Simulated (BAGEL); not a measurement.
**BNH5F (SMILES [NH3+][BH2-]F): levels of theory compared**

Aim: a comparison of 4 runs (B3LYP/6-31G*, B3LYP/def2-SVPD, PBE0/def2-SVPD, RI-MP2/def2-SVPD) of BNH5F. 

The results are computed with BAGEL 1.2.2.

16 further runs of the same task are left out: 16 set aside as unsound or not needed.

## 1. The system as given

BNH5F has 8 atoms, charge 0, and is taken as a singlet. As SMILES, `[NH3+][BH2-]F`. Geometry: relaxed at GFN2-xTB.

Bond lengths: N1–B2 1.679 Å, B2–F3 1.386 Å, N1–H4 1.015 Å, N1–H5 1.015 Å, N1–H6 1.013 Å, B2–H7 1.190 Å, B2–H8 1.191 Å. Some angles: N1–B2–F3 101.2°, N1–B2–H7 106.2°, N1–B2–H8 106.3°, F3–B2–H7 112.2°, F3–B2–H8 112.2°, B2–N1–H4 106.9°, B2–N1–H5 106.8°, B2–N1–H6 111.4°, H7–B2–H8 117.0°, H4–N1–H5 109.5°.

## 2. The energy at B3LYP/6-31G(d) (density fitting with qzvpp-jkfit, spherical functions) (run 1)

job.json reads:

```json
{ "bagel" : [

{
  "title" : "molecule",
  "basis" : "6-31gs.json",
  "df_basis" : "qzvpp-jkfit",
  "angstrom" : true,
  "geometry" : [
    { "atom" : "N", "xyz" : [   -0.428710,    0.654160,   -0.301360 ] },
    { "atom" : "B", "xyz" : [    0.376980,   -0.651520,    0.381570 ] },
    { "atom" : "F", "xyz" : [    1.282920,   -0.962000,   -0.620650 ] },
    { "atom" : "H", "xyz" : [   -0.840330,    0.326110,   -1.168980 ] },
    { "atom" : "H", "xyz" : [    0.273320,    1.358140,   -0.504890 ] },
    { "atom" : "H", "xyz" : [   -1.138480,    1.018220,    0.322540 ] },
    { "atom" : "H", "xyz" : [    0.912890,   -0.237120,    1.359870 ] },
    { "atom" : "H", "xyz" : [   -0.438580,   -1.505990,    0.531890 ] }
  ]
},
{
  "title" : "ks",
  "xc_func" : "b3lyp"
},
{
  "title" : "print",
  "file" : "orbitals.molden",
  "orbitals" : true
}

]}
```

The basis set 6-31G* is read from a file made from the Basis Set Exchange's data (not shown).

On the command line:

```bash
$ BAGEL_NUM_THREADS=1 BAGEL job.json > job.out
```

Log:

```text
* using 1 threads per process

  ===============================================================
  ===============================================================

  *** Geometry ***

  { "atom" : "N", "xyz" : [     -0.810144,      1.236183,     -0.569488 ] },
  { "atom" : "B", "xyz" : [      0.712389,     -1.231194,      0.721063 ] },
  { "atom" : "F", "xyz" : [      2.424367,     -1.817917,     -1.172859 ] },
  { "atom" : "H", "xyz" : [     -1.587994,      0.616259,     -2.209052 ] },
  { "atom" : "H", "xyz" : [      0.516500,      2.566513,     -0.954104 ] },
  { "atom" : "H", "xyz" : [     -2.151415,      1.924157,      0.609512 ] },
  { "atom" : "H", "xyz" : [      1.725112,     -0.448092,      2.569782 ] },
  { "atom" : "H", "xyz" : [     -0.828796,     -2.845909,      1.005126 ] },

  Number of auxiliary basis functions:      319

  Since a DF basis is specified, we compute 2- and 3-index integrals:
    o Being stored without compression. Storage requirement is 0.007 GB

  Number of basis functions:       52
  Number of electrons      :       26

    * METHOD: MOLECULE                             0.08

  *** Kohn-Sham DFT ***

    * Removing 14050 points whose weight is below 1.00e-10
    * Grid points: 105198

  === Nuclear Repulsion ===
    76.4547787533

       - DIIS with orbital gradients will be used.

  === KS iteration (b3lyp / 6-31gs.json) ===
      0       -163.18639942          0.16615011           0.18
      1       -151.41618929          0.17955984           0.18
      2       -164.60872179          0.18124532           0.18
      3       -180.63147516          0.09183973           0.18
      4       -181.90104060          0.05554836           0.17
      5       -182.01523436          0.04869332           0.18
      6       -182.40511489          0.02185006           0.18
      7       -182.49131002          0.00875901           0.18
      8       -182.50501740          0.00111792           0.18
      9       -182.50520489          0.00020941           0.18
     10       -182.50521088          0.00003919           0.18
     11       -182.50521117          0.00001467           0.17
     12       -182.50521117          0.00001380           0.17
     13       -182.50521121          0.00000050           0.17
     14       -182.50521121          0.00000013           0.18
     15       -182.50521121          0.00000004           0.18
     16       -182.50521121          0.00000001           0.18
    * SCF iteration converged.

    * Permanent dipole moment:
           (    1.250848,    -1.714825,     0.582933) a.u.

    * METHOD: KS                                   3.43

    * METHOD: PRINT                                0.01

  ===============================================================
```

It took 3.9 s on 1 thread of Arm Neoverse V1, shared host; peak memory 0.27 GiB.

## 3. The energy at B3LYP/def2-SVPD (density fitting with qzvpp-jkfit) (run 2)

input.json reads:

```json
{ "bagel" : [

{
  "title" : "molecule",
  "basis" : "def2-svpd.json",
  "df_basis" : "qzvpp-jkfit",
  "angstrom" : "true",
  "geometry" : [
    { "atom" : "N", "xyz" : [      -0.428710,       0.654160,      -0.301360 ] },
    { "atom" : "B", "xyz" : [       0.376980,      -0.651520,       0.381570 ] },
    { "atom" : "F", "xyz" : [       1.282920,      -0.962000,      -0.620650 ] },
    { "atom" : "H", "xyz" : [      -0.840330,       0.326110,      -1.168980 ] },
    { "atom" : "H", "xyz" : [       0.273320,       1.358140,      -0.504890 ] },
    { "atom" : "H", "xyz" : [      -1.138480,       1.018220,       0.322540 ] },
    { "atom" : "H", "xyz" : [       0.912890,      -0.237120,       1.359870 ] },
    { "atom" : "H", "xyz" : [      -0.438580,      -1.505990,       0.531890 ] }
  ]
},

{
  "title" : "ks",
  "xc_func" : "b3lyp"
},

{
  "title" : "print",
  "file" : "orbitals.molden",
  "orbitals" : "true"
}

]}
```

The basis set def2-SVPD is read from a file made from the Basis Set Exchange's data (not shown).

On the command line:

```bash
$ BAGEL_NUM_THREADS=1 BAGEL input.json > input.out
```

Log:

```text
* using 1 threads per process

  ===============================================================
  ===============================================================

  *** Geometry ***

  { "atom" : "N", "xyz" : [     -0.810144,      1.236183,     -0.569488 ] },
  { "atom" : "B", "xyz" : [      0.712389,     -1.231194,      0.721063 ] },
  { "atom" : "F", "xyz" : [      2.424367,     -1.817917,     -1.172859 ] },
  { "atom" : "H", "xyz" : [     -1.587994,      0.616259,     -2.209052 ] },
  { "atom" : "H", "xyz" : [      0.516500,      2.566513,     -0.954104 ] },
  { "atom" : "H", "xyz" : [     -2.151415,      1.924157,      0.609512 ] },
  { "atom" : "H", "xyz" : [      1.725112,     -0.448092,      2.569782 ] },
  { "atom" : "H", "xyz" : [     -0.828796,     -2.845909,      1.005126 ] },

  Number of auxiliary basis functions:      319

  Since a DF basis is specified, we compute 2- and 3-index integrals:
    o Being stored without compression. Storage requirement is 0.027 GB

  Number of basis functions:      103
  Number of electrons      :       26

    * METHOD: MOLECULE                             0.12

  *** Kohn-Sham DFT ***

    * Removing 14050 points whose weight is below 1.00e-10
    * Grid points: 105198

  === Nuclear Repulsion ===
    76.4547787533

       - DIIS with orbital gradients will be used.

  === KS iteration (b3lyp / def2-svpd.json) ===
      0       -161.13089767          0.10538623           0.32
      1       -143.34967777          0.16412048           0.31
      2       -163.54165281          0.13400867           0.31
      3       -181.45141648          0.04108855           0.31
      4       -182.14617448          0.02637208           0.31
      5       -182.27552481          0.01615305           0.31
      6       -182.35653649          0.01009231           0.31
      7       -182.38879162          0.00484258           0.31
      8       -182.39912974          0.00051272           0.31
      9       -182.39921305          0.00013227           0.31
     10       -182.39922010          0.00002713           0.31
     11       -182.39922031          0.00000892           0.31
     12       -182.39922034          0.00000220           0.31
     13       -182.39922034          0.00000092           0.30
     14       -182.39922034          0.00000007           0.30
     15       -182.39922034          0.00000005           0.31
     16       -182.39922034          0.00000002           0.31
     17       -182.39922034          0.00000000           0.30
    * SCF iteration converged.

    * Permanent dipole moment:
           (    1.279989,    -1.667658,     0.462687) a.u.

    * METHOD: KS                                   6.10

    * METHOD: PRINT                                0.03

  ===============================================================
```

Wall time 6.6 s (1 thread of Arm Neoverse V1, shared host); peak memory 0.48 GiB.

## 4. A single-point energy at PBE0/def2-SVPD (density fitting with qzvpp-jkfit) (run 3)

input.json reads:

```json
{ "bagel" : [

{
  "title" : "molecule",
  "basis" : "def2-svpd.json",
  "df_basis" : "qzvpp-jkfit",
  "angstrom" : true,
  "geometry" : [
    { "atom" : "N", "xyz" : [   -0.428710,    0.654160,   -0.301360 ] },
    { "atom" : "B", "xyz" : [    0.376980,   -0.651520,    0.381570 ] },
    { "atom" : "F", "xyz" : [    1.282920,   -0.962000,   -0.620650 ] },
    { "atom" : "H", "xyz" : [   -0.840330,    0.326110,   -1.168980 ] },
    { "atom" : "H", "xyz" : [    0.273320,    1.358140,   -0.504890 ] },
    { "atom" : "H", "xyz" : [   -1.138480,    1.018220,    0.322540 ] },
    { "atom" : "H", "xyz" : [    0.912890,   -0.237120,    1.359870 ] },
    { "atom" : "H", "xyz" : [   -0.438580,   -1.505990,    0.531890 ] }
  ]
},
{
  "title" : "ks",
  "xc_func" : "pbe0",
  "charge" : 0
},
{
  "title" : "print",
  "file" : "orbitals.molden",
  "orbitals" : true
}

]}
```

The basis set def2-SVPD is read from a file made from the Basis Set Exchange's data (not shown).

On the command line:

```bash
$ BAGEL_NUM_THREADS=1 BAGEL input.json > input.out
```

Log:

```text
* using 1 threads per process

  ===============================================================
  ===============================================================

  *** Geometry ***

  { "atom" : "N", "xyz" : [     -0.810144,      1.236183,     -0.569488 ] },
  { "atom" : "B", "xyz" : [      0.712389,     -1.231194,      0.721063 ] },
  { "atom" : "F", "xyz" : [      2.424367,     -1.817917,     -1.172859 ] },
  { "atom" : "H", "xyz" : [     -1.587994,      0.616259,     -2.209052 ] },
  { "atom" : "H", "xyz" : [      0.516500,      2.566513,     -0.954104 ] },
  { "atom" : "H", "xyz" : [     -2.151415,      1.924157,      0.609512 ] },
  { "atom" : "H", "xyz" : [      1.725112,     -0.448092,      2.569782 ] },
  { "atom" : "H", "xyz" : [     -0.828796,     -2.845909,      1.005126 ] },

  Number of auxiliary basis functions:      319

  Since a DF basis is specified, we compute 2- and 3-index integrals:
    o Being stored without compression. Storage requirement is 0.027 GB

  Number of basis functions:      103
  Number of electrons      :       26

    * METHOD: MOLECULE                             0.12

  *** Kohn-Sham DFT ***

    * Removing 14050 points whose weight is below 1.00e-10
    * Grid points: 105198

  === Nuclear Repulsion ===
    76.4547787533

       - DIIS with orbital gradients will be used.

  === KS iteration (pbe0 / def2-svpd.json) ===
      0       -160.92965108          0.10502505           0.30
      1       -141.99521915          0.16296993           0.30
      2       -163.81444774          0.12943584           0.29
      3       -181.40738558          0.03762752           0.30
      4       -181.97256339          0.02421830           0.29
      5       -182.10249194          0.01396662           0.30
      6       -182.16397522          0.00833986           0.29
      7       -182.18128606          0.00451412           0.29
      8       -182.19037624          0.00039690           0.29
      9       -182.19042504          0.00009004           0.30
     10       -182.19042825          0.00001161           0.29
     11       -182.19042830          0.00000156           0.29
     12       -182.19042830          0.00000033           0.29
     13       -182.19042830          0.00000007           0.30
     14       -182.19042830          0.00000002           0.30
     15       -182.19042830          0.00000001           0.30
    * SCF iteration converged.

    * Permanent dipole moment:
           (    1.283456,    -1.675855,     0.469587) a.u.

    * METHOD: KS                                   5.27

    * METHOD: PRINT                                0.03

  ===============================================================
```

Wall time 5.7 s (1 thread of Arm Neoverse V1, shared host); peak memory 0.48 GiB.

## 5. A single-point energy at RI-MP2/def2-SVPD (density fitting with qzvpp-jkfit) (run 4)

Changes to input.json since step 4:

```diff
@@ -18,12 +18,4 @@
 },
-{
-  "title" : "ks",
-  "xc_func" : "pbe0",
-  "charge" : 0
-},
-{
-  "title" : "print",
-  "file" : "orbitals.molden",
-  "orbitals" : true
-}
+{ "title" : "hf" },
+{ "title" : "mp2", "ncore" : 3 }
```

The basis set def2-SVPD is read from a file made from the Basis Set Exchange's data (not shown).

On the command line:

```bash
$ BAGEL_NUM_THREADS=1 BAGEL input.json > input.out
```

Log:

```text
* using 1 threads per process

  ===============================================================
  ===============================================================

  *** Geometry ***

  { "atom" : "N", "xyz" : [     -0.810144,      1.236183,     -0.569488 ] },
  { "atom" : "B", "xyz" : [      0.712389,     -1.231194,      0.721063 ] },
  { "atom" : "F", "xyz" : [      2.424367,     -1.817917,     -1.172859 ] },
  { "atom" : "H", "xyz" : [     -1.587994,      0.616259,     -2.209052 ] },
  { "atom" : "H", "xyz" : [      0.516500,      2.566513,     -0.954104 ] },
  { "atom" : "H", "xyz" : [     -2.151415,      1.924157,      0.609512 ] },
  { "atom" : "H", "xyz" : [      1.725112,     -0.448092,      2.569782 ] },
  { "atom" : "H", "xyz" : [     -0.828796,     -2.845909,      1.005126 ] },

  Number of auxiliary basis functions:      319

  Since a DF basis is specified, we compute 2- and 3-index integrals:
    o Being stored without compression. Storage requirement is 0.027 GB

  Number of basis functions:      103
  Number of electrons      :       26

    * METHOD: MOLECULE                             0.12

  *** RHF ***

  === Nuclear Repulsion ===
    76.4547787533

      * DIIS with orbital gradients will be used.

  === RHF iteration (def2-svpd.json) ===
      0       -181.13177211          0.02276521           0.03
      1       -181.31951021          0.01480781           0.03
      2       -181.40973961          0.00199112           0.03
      3       -181.41175931          0.00072765           0.03
      4       -181.41197284          0.00014495           0.03
      5       -181.41198573          0.00004006           0.03
      6       -181.41198658          0.00001138           0.03
      7       -181.41198669          0.00000192           0.03
      8       -181.41198670          0.00000057           0.03
      9       -181.41198670          0.00000023           0.03
     10       -181.41198670          0.00000006           0.03
     11       -181.41198670          0.00000002           0.03
     12       -181.41198670          0.00000000           0.03
    * SCF iteration converged.

    * Permanent dipole moment:
           (    1.334816,    -1.710964,     0.439321) a.u.

    * METHOD: HF                                   0.49

  *** RHF ***

  === Nuclear Repulsion ===
    76.4547787533

      * DIIS with orbital gradients will be used.

  === RHF iteration (def2-svpd.json) ===
      0       -181.41198670          0.00000000           0.03
    * SCF iteration converged.

    * Permanent dipole moment:
           (    1.334816,    -1.710964,     0.439321) a.u.

  === DF-MP2 calculation ===

    * freezing 3 orbitals
    * 3-index integral transformation done
    * assembly done

      MP2 correlation energy:   -0.4944633091      0.03

      MP2 total energy:       -181.9064500048

    * METHOD: MP2                                  0.10

  ===============================================================
```

Run time: 0.82 s. Hardware: 1 thread of Arm Neoverse V1, shared host; peak memory 0.092 GiB.

## 6. All runs side by side

| run | level | frozen core orbitals | energy (Eh) | dipole moment (D) | HOMO energy (eV) | LUMO energy (eV) | wall time |
| --- | --- | --- | --- | --- | --- | --- | --- |
| 1 | B3LYP/6-31G* (density fitting with qzvpp-jkfit, spherical functions) | – | -182.505211 | 5.59 | -6.80 | 0.91 | 3.9 s |
| 2 | B3LYP/def2-SVPD (density fitting with qzvpp-jkfit) | – | -182.399220 | 5.47 | -7.39 | -0.55 | 6.6 s |
| 3 | PBE0/def2-SVPD (density fitting with qzvpp-jkfit) | – | -182.190428 | 5.50 | -7.56 | -0.19 | 5.7 s |
| 4 | RI-MP2/def2-SVPD (density fitting with qzvpp-jkfit) | 3 | -181.906450 | – | – | – | 0.82 s |

## 7. Results

| quantity | value |
| --- | --- |
| run 4: total energy | -181.90645 Eh |
| run 4: correlation energy (3 core orbitals frozen) | -494.5 mEh |

Over runs 1, 2, 3 the dipole moment (its size) runs from 5.47 D (B3LYP/def2-SVPD) to 5.59 D (B3LYP/6-31G*). Over runs 1, 2, 3 the HOMO–LUMO gap runs from 6.84 eV (B3LYP/def2-SVPD) to 7.71 eV (B3LYP/6-31G*). Totals of different functionals can't be ranked against each other. All runs together took 17 s, the longest 6.6 s.
